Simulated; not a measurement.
Input file for the program: U-CCSD(T)/cc-pVDZ on Li2, a point of a bond scan (R = 4.764 Å).

Input:
```yaml
crystal:
  periodic: [false, false, false]
  atoms:
    - {symbol: Li, position_ang: [-0.00000000, -0.00000000, -1.36104515]}
    - {symbol: Li, position_ang: [0.00000000, 0.00000000, 3.40261287]}
basis:
  gaussian:
    orbitals: cc-pVDZ
correlation: {method: ccsd_t, electrons: outside_noble_gas}
scf: {omitted_lower_state_checks: [cluster_reference]}
magnetization: {spin_polarized: true, initial_magnetization: 0}
```

Problem. What total energy does the run end on?

Solution. -14.8719 hartree (reference determinant -14.8658, T1 diagnostic 0.203). Its determinant has ⟨S²⟩ = 0.94, a mixture of spin states.
